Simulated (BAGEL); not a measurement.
# P2H4 (diphosphine): a chain of runs

We compute a single-point energy (HF/def2-TZVP), then the energy (NEVPT2(2,2)/def2-TZVP), then a single-point energy (CASPT2(2,2)/def2-TZVP) of P2H4 (diphosphine). 

Program for the calculation: BAGEL 1.2.2.

1 further run of the same task is left out (set aside as unsound or not needed).

**1. Starting point**

P2H4: 6 atoms, total charge 0, spin state singlet. SMILES: `PP`. The P1–H4 distance was set to 1.920 Å, away from the relaxed value.

Bond lengths: P1–P2 2.227 Å, P1–H3 1.422 Å, P2–H5 1.422 Å, P2–H6 1.422 Å. Angles: P1–P2–H5 93.6°, P1–P2–H6 93.6°, P2–P1–H3 93.6°, H5–P2–H6 92.0°. A long bond or contact: P1–H4 1.920 Å.

**2. A single-point energy at HF/def2-TZVP (density fitting with svp-jkfit) (run 1)**

input.json

```json
{ "bagel" : [

{
  "title" : "molecule",
  "basis" : "def2-tzvp.json",
  "df_basis" : "svp-jkfit",
  "angstrom" : false,
  "geometry" : [
    { "atom" : "P", "xyz" : [     1.30979374,    -1.75436126,     0.51419826 ] },
    { "atom" : "P", "xyz" : [    -0.07027325,     2.21009517,     0.81731033 ] },
    { "atom" : "H", "xyz" : [    -0.31933915,    -2.64782377,     2.45551391 ] },
    { "atom" : "H", "xyz" : [    -1.08111232,    -2.63219952,    -2.06906113 ] },
    { "atom" : "H", "xyz" : [     1.57000903,     3.10865995,    -1.11210004 ] },
    { "atom" : "H", "xyz" : [     1.69019561,     2.85354692,     2.74275228 ] }
  ]
},

{ "title" : "hf" },

{ "title" : "print", "file" : "orbitals.molden", "orbitals" : true }

]}
```

The basis set def2-TZVP is read from a file made from the Basis Set Exchange's data (not shown).

Command:

```
$ BAGEL_NUM_THREADS=1 BAGEL input.json > input.out
```

What it wrote:

```text
* using 1 threads per process

  ===============================================================
  ===============================================================

  *** Geometry ***

  { "atom" : "P", "xyz" : [      1.309794,     -1.754361,      0.514198 ] },
  { "atom" : "P", "xyz" : [     -0.070273,      2.210095,      0.817310 ] },
  { "atom" : "H", "xyz" : [     -0.319339,     -2.647824,      2.455514 ] },
  { "atom" : "H", "xyz" : [     -1.081112,     -2.632200,     -2.069061 ] },
  { "atom" : "H", "xyz" : [      1.570009,      3.108660,     -1.112100 ] },
  { "atom" : "H", "xyz" : [      1.690196,      2.853547,      2.742752 ] },

  Number of auxiliary basis functions:      328

  Since a DF basis is specified, we compute 2- and 3-index integrals:
    o Being stored without compression. Storage requirement is 0.025 GB

  Number of basis functions:       98
  Number of electrons      :       34

    * METHOD: MOLECULE                             0.10

  *** RHF ***

  === Nuclear Repulsion ===
    86.8009732758

      * DIIS with orbital gradients will be used.

  === RHF iteration (def2-tzvp.json) ===
      0       -683.71837633          0.00759124           0.03
      1       -683.75562191          0.00262530           0.03
      2       -683.76131123          0.00073229           0.03
      3       -683.76177149          0.00019345           0.03
      4       -683.76181963          0.00005719           0.03
      5       -683.76182426          0.00001731           0.03
      6       -683.76182477          0.00000687           0.03
      7       -683.76182486          0.00000203           0.03
      8       -683.76182486          0.00000054           0.03
      9       -683.76182486          0.00000022           0.03
     10       -683.76182486          0.00000007           0.03
     11       -683.76182486          0.00000002           0.03
     12       -683.76182486          0.00000001           0.03
    * SCF iteration converged.

    * Permanent dipole moment:
           (   -0.166810,    -0.148755,    -0.254809) a.u.

    * METHOD: HF                                   0.49

    * METHOD: PRINT                                0.02

  ===============================================================
```

It took 0.74 s on 1 thread of Arm Neoverse V2, shared host; peak memory 0.15 GiB.

**3. A single-point energy at NEVPT2(2,2)/def2-TZVP (density fitting with svp-jkfit) (run 2)**

Changes to input.json since step 2:

```diff
@@ -19,2 +19,4 @@
 
+{ "title" : "nevpt2", "nstate" : 1, "nact" : 2, "nclosed" : 16, "active" : [16, 18], "maxiter" : 200, "natocc" : true, "ncore" : 10 },
+
 { "title" : "print", "file" : "orbitals.molden", "orbitals" : true }
```

The basis set def2-TZVP is read from a file made from the Basis Set Exchange's data (not shown).

Command:

```
$ BAGEL_NUM_THREADS=1 BAGEL input.json > input.out
```

What it wrote:

```text
* using 1 threads per process

  ===============================================================
  ===============================================================

  *** Geometry ***

  { "atom" : "P", "xyz" : [      1.309794,     -1.754361,      0.514198 ] },
  { "atom" : "P", "xyz" : [     -0.070273,      2.210095,      0.817310 ] },
  { "atom" : "H", "xyz" : [     -0.319339,     -2.647824,      2.455514 ] },
  { "atom" : "H", "xyz" : [     -1.081112,     -2.632200,     -2.069061 ] },
  { "atom" : "H", "xyz" : [      1.570009,      3.108660,     -1.112100 ] },
  { "atom" : "H", "xyz" : [      1.690196,      2.853547,      2.742752 ] },

  Number of auxiliary basis functions:      328

  Since a DF basis is specified, we compute 2- and 3-index integrals:
    o Being stored without compression. Storage requirement is 0.025 GB

  Number of basis functions:       98
  Number of electrons      :       34

    * METHOD: MOLECULE                             0.11

  *** RHF ***

  === Nuclear Repulsion ===
    86.8009732758

      * DIIS with orbital gradients will be used.

  === RHF iteration (def2-tzvp.json) ===
      0       -683.71837633          0.00759124           0.03
      1       -683.75562191          0.00262530           0.03
      2       -683.76131123          0.00073229           0.03
      3       -683.76177149          0.00019345           0.03
      4       -683.76181963          0.00005719           0.03
      5       -683.76182426          0.00001731           0.03
      6       -683.76182477          0.00000687           0.03
      7       -683.76182486          0.00000203           0.03
      8       -683.76182486          0.00000054           0.03
      9       -683.76182486          0.00000022           0.03
     10       -683.76182486          0.00000007           0.03
     11       -683.76182486          0.00000002           0.03
     12       -683.76182486          0.00000001           0.03
    * SCF iteration converged.

    * Permanent dipole moment:
           (   -0.166810,    -0.148755,    -0.254809) a.u.

    * METHOD: HF                                   0.48

    * freezing 10 orbitals
  ---------------------------
      CASSCF calculation
  ---------------------------

    ==== Active orbitals : =====
         Orbital 16
         Orbital 18
    ============================

    * nstate   :      1
    * nclosed  :     16
    * nact     :      2
    * nvirt    :     80
  === CASSCF iteration (def2-tzvp.json) ===

    * Using the second-order algorithm

      0  0      -683.76751830     9.48e-04      0.01

      1  0      -683.78666666     1.82e-03      0.19

      2  0      -683.79024581     4.32e-04      0.22

      3  0      -683.79039291     1.34e-04      0.22

      4  0      -683.79040238     4.24e-05      0.23

      5  0      -683.79040309     1.28e-05      0.23

      6  0      -683.79040315     3.77e-06      0.23

      7  0      -683.79040315     1.10e-06      0.24

      8  0      -683.79040316     3.20e-07      0.23

      9  0      -683.79040316     9.29e-08      0.21

     10  0      -683.79040316     2.69e-08      0.19

     11  0      -683.79040316     7.81e-09      0.18

    * Second-order optimization converged. *

     guess   0:   closed 1.                   open ..

  === FCI iteration ===

      0  0      -683.76065429     7.06e-02      0.00
      1  0      -683.79039902     7.03e-04      0.00
      2  0 *    -683.79040316     6.69e-16      0.00

     * ci vector, state   0, <S^2> = 0.0000
       2.     0.9784966074
       .2    -0.2062629133

  === DF-NEVPT2 calculation ===

    * 3-index integral transformation done
    * assembly done

      NEVPT2 correlation energy:   -0.2831986383      0.13

          (+0)     -0.2291852304
          (+0)'    -0.0108253153
          (+1)     -0.0077173993
          (+1)'    -0.0000000000
          (+2)     -0.0005439604
          (-1)     -0.0288000404
          (-1)'     0.0000000000
          (-2)     -0.0061266926

      NEVPT2 total energy:       -684.0736017937

    * METHOD: NEVPT2                               2.66

    * METHOD: PRINT                                0.02

  ===============================================================
```

Run time: 3.6 s. Hardware: 1 thread of Arm Neoverse V2, shared host; peak memory 0.15 GiB.

**4. A single-point energy at CASPT2(2,2)/def2-TZVP (density fitting with svp-jkfit) (run 3)**

caspt2.json

```json
{ "bagel" : [

{
  "title" : "molecule",
  "basis" : "def2-tzvp.json",
  "df_basis" : "svp-jkfit",
  "angstrom" : "false",
  "geometry" : [
    { "atom" : "P", "xyz" : [  1.30979374, -1.75436126,  0.51419826 ] },
    { "atom" : "P", "xyz" : [ -0.07027325,  2.21009517,  0.81731033 ] },
    { "atom" : "H", "xyz" : [ -0.31933915, -2.64782377,  2.45551391 ] },
    { "atom" : "H", "xyz" : [ -1.08111232, -2.63219952, -2.06906113 ] },
    { "atom" : "H", "xyz" : [  1.57000903,  3.10865995, -1.11210004 ] },
    { "atom" : "H", "xyz" : [  1.69019561,  2.85354692,  2.74275228 ] }
  ]
},
{
  "title" : "hf"
},
{
  "title" : "casscf",
  "nstate" : 1,
  "nact" : 2,
  "nclosed" : 16,
  "active" : [16, 18],
  "maxiter" : 200,
  "natocc" : "true"
},
{
  "title" : "print",
  "file" : "orbitals.molden",
  "orbitals" : "true"
},
{
  "title" : "smith",
  "method" : "caspt2",
  "ms" : "true",
  "xms" : "true",
  "sssr" : "true",
  "shift" : 0.2,
  "shift_imag" : "true",
  "ncore" : 10
}

]}
```

The basis set def2-TZVP is read from a file made from the Basis Set Exchange's data (not shown).

Command:

```
$ BAGEL_NUM_THREADS=1 BAGEL caspt2.json > caspt2.out
```

What it wrote:

```text
* using 1 threads per process

  ===============================================================
  ===============================================================

  *** Geometry ***

  { "atom" : "P", "xyz" : [      1.309794,     -1.754361,      0.514198 ] },
  { "atom" : "P", "xyz" : [     -0.070273,      2.210095,      0.817310 ] },
  { "atom" : "H", "xyz" : [     -0.319339,     -2.647824,      2.455514 ] },
  { "atom" : "H", "xyz" : [     -1.081112,     -2.632200,     -2.069061 ] },
  { "atom" : "H", "xyz" : [      1.570009,      3.108660,     -1.112100 ] },
  { "atom" : "H", "xyz" : [      1.690196,      2.853547,      2.742752 ] },

  Number of auxiliary basis functions:      328

  Since a DF basis is specified, we compute 2- and 3-index integrals:
    o Being stored without compression. Storage requirement is 0.025 GB

  Number of basis functions:       98
  Number of electrons      :       34

    * METHOD: MOLECULE                             0.10

  *** RHF ***

  === Nuclear Repulsion ===
    86.8009732758

[... 8 lines left out ...]
    * SCF iteration converged.
[... 1 line left out ...]
    * Permanent dipole moment:
[... 27 lines left out ...]
    * Second-order optimization converged. *
[... 9 lines left out ...]
     * ci vector, state   0, <S^2> = 0.0000
[... 16 lines left out ...]
    * Zeroth order energy : state  0       -0.7704623678
[... 3 lines left out ...]
      -------------------------------------------  CASPT2 iteration  ---------------------------------------------------
       #      aibj      arbs      arbi      airj      risj      airs      arst      rist         Etot      error   time
      ------------------------------------------------------------------------------------------------------------------

       0  -0.22758  -0.00743  -0.02962  -0.00829  -0.00078  -0.00963  -0.00000  -0.00000   -0.2833379  0.0012960   0.05
       1  -0.22771  -0.00747  -0.02971  -0.00844  -0.00083  -0.00990  -0.00000  -0.00000   -0.2840665  0.0002573   0.04
       2  -0.22772  -0.00747  -0.02971  -0.00845  -0.00083  -0.00991  -0.00000  -0.00000   -0.2840961  0.0000532   0.04
       3  -0.22772  -0.00747  -0.02972  -0.00845  -0.00084  -0.00991  -0.00000  -0.00000   -0.2840973  0.0000108   0.04
       4  -0.22772  -0.00747  -0.02972  -0.00845  -0.00084  -0.00991   0.00000  -0.00000   -0.2840974  0.0000021   0.04
       5  -0.22772  -0.00747  -0.02972  -0.00845  -0.00084  -0.00991   0.00000  -0.00000   -0.2840974  0.0000004   0.05

      ------------------------------------------------------------------------------------------------------------------

    * CASPT2 energy : state  0     -684.0773838172
        w/o shift correction       -684.0745005239
        reference weight              0.8828797459

    * METHOD: SMITH                                0.37

  ===============================================================
```

Wall time 3.6 s (1 thread of Arm Neoverse V2, shared host); peak memory 0.15 GiB.

**5. Outcome**

```
                                  quantity          value
         run 1, HF/def2-TZVP: total energy  -683.76182 Eh
        run 1, HF/def2-TZVP: dipole moment         0.86 D
          run 1, HF/def2-TZVP: HOMO energy       -9.39 eV
          run 1, HF/def2-TZVP: LUMO energy        1.85 eV
        run 1, HF/def2-TZVP: HOMO–LUMO gap       11.24 eV
run 2, NEVPT2(2,2)/def2-TZVP: total energy  -684.07360 Eh
run 3, CASPT2(2,2)/def2-TZVP: total energy  -684.07738 Eh
```
